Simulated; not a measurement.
The input, for the program:

```yaml
crystal:
  periodic: [false, false, false]
  atoms:
    - {symbol: Al, position_ang: [0.000000, 0.010619, -0.117126]}
    - {symbol: H, position_ang: [0.000000, -0.374174, 1.923924]}
    - {symbol: H, position_ang: [0.000000, 0.395412, 1.923924]}
    - {symbol: H, position_ang: [-0.000002, 1.547554, -0.333277]}
    - {symbol: H, position_ang: [0.000002, -1.853041, -0.379228]}
basis:
  gaussian: {orbitals: def2-SVPD}
total_charge: 1
correlation: {active_space: {ras: {orbitals: [3, 0, 48], electrons: 26, max_holes: 2, max_particles: 2}, fixed_orbitals: true}}
output: {forces: true}
```

```sh
$ dft run in.yaml --threads 1 --pin off --events-out ev --progress --plain --max-ram 2393MiB
```

**Question.** One thing in this input was set wrong on purpose, beside settings that are merely unusual. What is the gravest fault, and what does the program do?

**Answer.** Electron count of the space is wrong. How the run ends: stopped by an error.
```
530 factors; integrals over basis functions are off by at most 1.1e-3 eV
mean field evaluation 1: about -6634.1347 eV, gradient 8.5e0 eV
mean field evaluation 2: about -6634.1347 eV, gradient 8.5e0 eV
mean field evaluation 4: about -6634.6153 eV, gradient 2.5e-1 eV
mean field evaluation 8: about -6634.6158 eV, gradient 3.7e-4 eV
mean field -6634.61579721 eV, -243.8176334434 hartree, gradient 5.6e-7 eV, S^2 0.000000; 0 other end points of the search recorded, 0 dependent functions left out
reference -6634.61579721 eV, -243.8176334434 hartree; 8, 8 occupied and 48, 48 virtual orbitals, 530 factors
Error: 26 electrons in 51 orbitals form no window around the highest filled level of the reference
```

The run behind this (5 atoms in its input) lasted 0.18 s of wall time on one thread of Arm Neoverse V2. The host was shared with other jobs. The program was a development build.
